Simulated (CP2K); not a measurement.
# A workflow on C4H9O (SMILES [CH2]OC(C)C), part 2 of 2

CP2K 2026.2. The steps go on from the part before.

## (6) Energy and gradient at PM6 (run 5)

File molecule.xyz:

```xyz
14

C     -1.245130     1.604222     0.636828
O     -0.202550     0.775582     0.907358
C     -0.078550    -0.383698     0.103568
C      0.608940    -0.043638    -1.221762
C      0.726550    -1.404908     0.899788
H     -1.864850     1.431712    -0.223672
H     -1.170090     2.569152     1.094358
H     -1.083030    -0.784838    -0.105892
H      0.682000    -0.931758    -1.843102
H     -0.014850     0.791030    -1.810240
H      1.607620     0.341322    -1.030402
H      0.222050    -1.629728     1.835728
H      0.839890    -2.321108     0.327448
H      1.709500    -1.000138     1.125748
```

File job.inp:

```
&GLOBAL
 PROJECT_NAME job
 RUN_TYPE ENERGY_FORCE
 PRINT_LEVEL MEDIUM
&END
&FORCE_EVAL
 METHOD QS
 &DFT
  CHARGE 0
  MULTIPLICITY 2
  LSD T
  ! Quickstep
  &QS
   METHOD PM6
   EPS_DEFAULT 1.0E-10
   &SE
    &COULOMB
     CUTOFF [angstrom] 50
     RC_RANGE [angstrom] 0
    &END
    &EXCHANGE
     CUTOFF [angstrom] 50
     RC_RANGE [angstrom] 0
    &END
   &END
  &END
  &POISSON
   PERIODIC NONE
   POISSON_SOLVER ANALYTIC
  &END
  &SCF
   SCF_GUESS ATOMIC
   EPS_SCF 1.0E-07
   MAX_SCF 80
   &DIAGONALIZATION
    ALGORITHM STANDARD
   &END
   &MIXING
    METHOD DIRECT_P_MIXING
    ALPHA 0.4
   &END
  &END
  ! extra output
  &PRINT
   &MOMENTS
    PERIODIC F
    REFERENCE COM
    MAX_MOMENT 1
   &END
   &MO ON
    ENERGIES T
    OCCUPATION_NUMBERS T
    NDIGITS 6
    &EACH
     QS_SCF 0
    &END
    ADD_LAST NUMERIC
   &END
   &HIRSHFELD OFF
   &END
  &END
 &END
 &SUBSYS
  &CELL
   ABC [angstrom] 19.6 20.9 19.7
   PERIODIC NONE
  &END
  &TOPOLOGY
   COORD_FILE_NAME molecule.xyz
   COORD_FILE_FORMAT XYZ
   &CENTER_COORDINATES
   &END
  &END
 &END
 &PRINT
  &FORCES ON
  &END
 &END
&END
```

The run is started by

```
$ OMP_NUM_THREADS=1 cp2k.psmp -i job.inp > job.out 2>&1
```

Standard output:

```text
CP2K| version string:                                       CP2K version 2026.2
[...]
 GLOBAL| Method name                                                        CP2K
[...]
 GLOBAL| Run type                                                   ENERGY_FORCE
[...]
                             - Atoms:                                         14
[...]
                             - Spherical basis functions:                     29
[...]
 Number of electrons:                                                         16
[...]
     1 P_Mix/Diag. 0.40E+00    0.0     0.38285378       -24.4277079582 -2.44E+01
[...]
    23 DIIS/Diag.  0.54E-07    0.0     0.00000007       -33.1854548741 -2.13E-13
  *** SCF run converged in    23 steps ***
  Core-core repulsion energy [eV]:                           2557.59852507682308
  Core Hamiltonian energy [eV]:                             -1457.96004521604186
  Two-electron integral energy [eV]:                        -4005.32126179064562
  Electronic energy [eV]:                                   -3460.62067611136445
  Total energy [eV]:                                         -903.02215103454137
  Atomic reference energy [eV]:                               901.71505464577058
  Heat of formation [kcal/mol]:                               -30.14236118232550
[...]
 SE_DIPOLE| Moment [Debye]         -0.00364200       0.91190270       1.57339508
 SE_DIPOLE| Derivative [a.u.]       0.00000000       0.00000000       0.00000000
 ENERGY| Total FORCE_EVAL ( QS ) energy [hartree]            -33.185454874136170
 FORCES| Atomic forces [hartree/bohr]
 FORCES|   Atom     x               y               z               |f|
 FORCES|      1  9.98357984E-03 -1.35087147E-03 -1.44049880E-02   1.75784072E-02
 FORCES|      2 -6.67018663E-03  3.37676158E-02  2.29006275E-02   4.13422545E-02
 FORCES|      3 -2.01983196E-03 -2.45862483E-02 -2.80011915E-02   3.73179589E-02
 FORCES|      4 -2.40587523E-02  2.86854965E-02 -1.28658284E-02   3.95880135E-02
 FORCES|      5 -3.09173163E-03  8.52116558E-03 -3.54300558E-04   9.07163691E-03
 FORCES|      6 -8.45224418E-04 -6.19452118E-04  7.11476513E-03   7.19152335E-03
 FORCES|      7  6.37799184E-04 -6.94701028E-03  4.56078385E-03   8.33477588E-03
 FORCES|      8 -8.89536218E-03 -3.41041732E-03 -7.53627397E-04   9.55648308E-03
 FORCES|      9  5.27596784E-04  5.70083999E-04 -4.58234791E-03   4.64771627E-03
 FORCES|     10  2.45662062E-02 -3.08785763E-02  2.13672436E-02   4.48725312E-02
 FORCES|     11  2.45303136E-03  3.69488628E-03 -3.61825840E-03   5.72375238E-03
 FORCES|     12 -4.83258643E-04 -2.16948311E-03  5.79429873E-03   6.20597242E-03
 FORCES|     13  1.74938341E-03 -4.69712037E-03 -7.68382148E-04   5.07086711E-03
[...]
```

It took 0.3 s on 1 thread of Arm Neoverse V1, shared host.

## (7) Energy and gradient at PM6 (run 6)

File molecule.xyz:

```xyz
14

C     -1.188469     1.528407     0.690282
O     -0.145889     0.699767     0.960812
C     -0.021889    -0.459513     0.157022
C      0.665601    -0.119453    -1.168308
C      0.783211    -1.480723     0.953242
H     -1.808189     1.355897    -0.170218
H     -1.113429     2.493337     1.147812
H     -1.026369    -0.860653    -0.052438
H      0.738661    -1.007573    -1.789648
H     -0.014850     0.791030    -1.810240
H      1.664281     0.265507    -0.976948
H      0.278711    -1.705543     1.889182
H      0.896551    -2.396923     0.380902
H      1.766161    -1.075953     1.179202
```

File molecule.inp:

```
&GLOBAL
  PROJECT molecule
  RUN_TYPE ENERGY_FORCE
  PRINT_LEVEL MEDIUM
&END GLOBAL
&FORCE_EVAL
  METHOD QUICKSTEP
  &DFT
    CHARGE 0
    MULTIPLICITY 2
    UKS T
    &QS
      METHOD PM6
      EPS_DEFAULT 1.0E-10
      &SE
        &COULOMB
          CUTOFF [angstrom] 50
          RC_RANGE [angstrom] 0
        &END COULOMB
        &EXCHANGE
          CUTOFF [angstrom] 50
          RC_RANGE [angstrom] 0
        &END EXCHANGE
      &END SE
    &END QS
    ! no periodic images
    &POISSON
      PERIODIC NONE
      POISSON_SOLVER ANALYTIC
    &END POISSON
    ! SCF settings
    &SCF
      SCF_GUESS ATOMIC
      EPS_SCF 1.0E-07
      MAX_SCF 80
      &DIAGONALIZATION
        ALGORITHM STANDARD
      &END DIAGONALIZATION
      &MIXING
        METHOD DIRECT_P_MIXING
        ALPHA 0.4
      &END MIXING
    &END SCF
    ! extra output
    &PRINT
      &MOMENTS
        PERIODIC F
        REFERENCE COM
        MAX_MOMENT 1
      &END MOMENTS
      &MO ON
        ENERGIES T
        OCCUPATION_NUMBERS T
        NDIGITS 6
        &EACH
          QS_SCF 0
        &END EACH
        ADD_LAST NUMERIC
      &END MO
      &HIRSHFELD OFF
      &END HIRSHFELD
    &END PRINT
  &END DFT
  &SUBSYS
    &CELL
      ABC [angstrom] 19.6 20.9 19.7
      PERIODIC NONE
    &END CELL
    &TOPOLOGY
      COORD_FILE_NAME molecule.xyz
      COORD_FILE_FORMAT XYZ
      &CENTER_COORDINATES
      &END CENTER_COORDINATES
    &END TOPOLOGY
  &END SUBSYS
  &PRINT
    &FORCES ON
    &END FORCES
  &END PRINT
&END FORCE_EVAL
```

The run is started by

```
$ OMP_NUM_THREADS=1 cp2k.psmp -i molecule.inp -o molecule.out
```

Standard output:

```text
CP2K| version string:                                       CP2K version 2026.2
[...]
 GLOBAL| Method name                                                        CP2K
[...]
 GLOBAL| Run type                                                   ENERGY_FORCE
[...]
                             - Atoms:                                         14
[...]
                             - Spherical basis functions:                     29
[...]
 Number of electrons:                                                         16
[...]
     1 P_Mix/Diag. 0.40E+00    0.0     0.38067029       -24.4673416313 -2.45E+01
[...]
    23 DIIS/Diag.  0.43E-07    0.0     0.00000005       -33.1723939815 -2.56E-13
  *** SCF run converged in    23 steps ***
  Core-core repulsion energy [eV]:                           2552.33849202540250
  Core Hamiltonian energy [eV]:                             -1456.78014734966132
  Two-electron integral energy [eV]:                        -3996.45018149308089
  Electronic energy [eV]:                                   -3455.00523809620199
  Total energy [eV]:                                         -902.66674607079949
  Atomic reference energy [eV]:                               901.71505464577058
  Heat of formation [kcal/mol]:                               -21.94652736690804
[...]
 SE_DIPOLE| Moment [Debye]          0.04164578       0.84678302       1.63327692
 SE_DIPOLE| Derivative [a.u.]       0.00000000       0.00000000       0.00000000
 ENERGY| Total FORCE_EVAL ( QS ) energy [hartree]            -33.172393981473782
 FORCES| Atomic forces [hartree/bohr]
 FORCES|   Atom     x               y               z               |f|
 FORCES|      1  1.02246123E-02 -1.46936982E-03 -1.44289136E-02   1.77452893E-02
 FORCES|      2 -6.93491498E-03  3.41116758E-02  2.30813649E-02   4.17666001E-02
 FORCES|      3 -2.18323622E-03 -2.25128773E-02 -3.16817802E-02   3.89272573E-02
 FORCES|      4 -3.84522314E-02  4.77342267E-02 -2.59642543E-02   6.65678075E-02
 FORCES|      5 -2.96383032E-03  8.51167176E-03 -4.27836555E-04   9.02307544E-03
 FORCES|      6 -8.34172247E-04 -6.46765446E-04  7.14011627E-03   7.21771496E-03
 FORCES|      7  6.15758120E-04 -6.97017563E-03  4.56077070E-03   8.35243292E-03
 FORCES|      8 -8.83344815E-03 -3.38154294E-03 -7.12256954E-04   9.48535444E-03
 FORCES|      9 -6.69085716E-04  2.80194551E-03 -4.92111587E-03   5.70227637E-03
 FORCES|     10  4.22496047E-02 -5.54774009E-02  3.94938553E-02   8.01407244E-02
 FORCES|     11  3.84435073E-04  4.70686150E-03 -4.72821051E-03   6.68268735E-03
 FORCES|     12 -4.94361838E-04 -2.14474256E-03  5.76165395E-03   6.16773625E-03
 FORCES|     13  1.74444881E-03 -4.68813923E-03 -7.74722359E-04   5.06181251E-03
[...]
```

Run time: 0.3 s. Hardware: 1 thread of Arm Neoverse V1, shared host.

## (8) Results

What follows sums up all 2 parts.

```
                                             quantity           value
                             run 1, PM6: total energy    -33.18283 Eh
                            run 1, PM6: dipole moment          1.79 D
       run 1, PM6: HOMO energy (highest over α and β)        -8.44 eV
run 1, PM6: heat of formation at this unrelaxed shape  -28.5 kcal/mol
                 run 1, PM6: largest force on an atom      3.445 eV/Å
                             run 2, PM6: total energy    -33.18797 Eh
run 2, PM6: heat of formation at this unrelaxed shape  -31.7 kcal/mol
                 run 2, PM6: largest force on an atom      2.092 eV/Å
                             run 3, PM6: total energy    -33.18989 Eh
                            run 3, PM6: dipole moment          1.80 D
run 3, PM6: heat of formation at this unrelaxed shape  -32.9 kcal/mol
                 run 3, PM6: largest force on an atom      2.103 eV/Å
                             run 4, PM6: total energy    -33.18893 Eh
                            run 4, PM6: dipole moment          1.81 D
       run 4, PM6: HOMO energy (highest over α and β)        -8.43 eV
run 4, PM6: heat of formation at this unrelaxed shape  -32.3 kcal/mol
                 run 4, PM6: largest force on an atom      2.115 eV/Å
                             run 5, PM6: total energy    -33.18545 Eh
                            run 5, PM6: dipole moment          1.82 D
run 5, PM6: heat of formation at this unrelaxed shape  -30.1 kcal/mol
                 run 5, PM6: largest force on an atom      2.307 eV/Å
                             run 6, PM6: total energy    -33.17239 Eh
                            run 6, PM6: dipole moment          1.84 D
       run 6, PM6: HOMO energy (highest over α and β)        -8.42 eV
run 6, PM6: heat of formation at this unrelaxed shape  -21.9 kcal/mol
                 run 6, PM6: largest force on an atom      4.121 eV/Å
```
